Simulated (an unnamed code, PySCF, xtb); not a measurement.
Dimer: HCl (SMILES Cl) (first 2 atoms) with H2S (SMILES S); geometry from B3LYP-D3(BJ)/def2-TZVP, rigid monomers moved along the line of their centres of mass till H2···S3 is 3.34 Å.
(charge 0, multiplicity 1):
```
atom    x (Å)    y (Å)    z (Å)
----  -------  -------  -------
Cl    -0.2347   0.3158  -0.7019
H     -0.5117   0.4862   0.5567
S     -1.0696   0.6795   3.8469
H      0.2244   0.4449   4.1211
H     -1.3841  -0.6250   3.9099
```

Interaction energies are E(AB) − E(A) − E(B) at the monomers' geometry in the complex; basis-set methods are counterpoise corrected. Rows marked so take none.

Correlated levels freeze the cores. CBS: X⁻³ extrapolation of the correlation energy, Hartree–Fock from the larger set. Rows in 3-21G, LANL2DZ carry no dispersion term and start afresh at each structure. LANL2DZ brings its own core potentials from Na on.

Codes used: unnamed code (Gaussian orbitals); PySCF for 3-21G rows, LANL2DZ rows, the dispersion terms; xtb for the GFN methods.

```json
[
 {"level": "GFN2-xTB", "interaction energy (kcal/mol)": "-1.22"},
 {"level": "HF/3-21G (no counterpoise)", "interaction energy (kcal/mol)": "-1.81"},
 {"level": "HF/aug-cc-pV(T+d)Z", "interaction energy (kcal/mol)": "-1.28"},
 {"level": "HF/aug-cc-pV(Q+d)Z", "interaction energy (kcal/mol)": "-1.28"},
 {"level": "B3LYP/LANL2DZ (no counterpoise)", "interaction energy (kcal/mol)": "-1.85"},
 {"level": "B3LYP-D4/def2-TZVPPD", "interaction energy (kcal/mol)": "-1.89"},
 {"level": "PBE0-D3(BJ)/def2-TZVPPD", "interaction energy (kcal/mol)": "…"},
 {"level": "CCSD(T)/aug-cc-pV(D+d)Z", "interaction energy (kcal/mol)": "…"},
 {"level": "MP2/CBS(aug-cc-pV(T+d)Z, aug-cc-pV(Q+d)Z) + ΔCCSD(T)/aug-cc-pV(T+d)Z", "interaction energy (kcal/mol)": "-1.82"}
]
```

Problem. Fill in the missing entries.

Solution. 
- PBE0-D3(BJ)/def2-TZVPPD, interaction energy (kcal/mol): -2.08
- CCSD(T)/aug-cc-pV(D+d)Z, interaction energy (kcal/mol): -1.76

The unnamed code is a program for electronic structure.
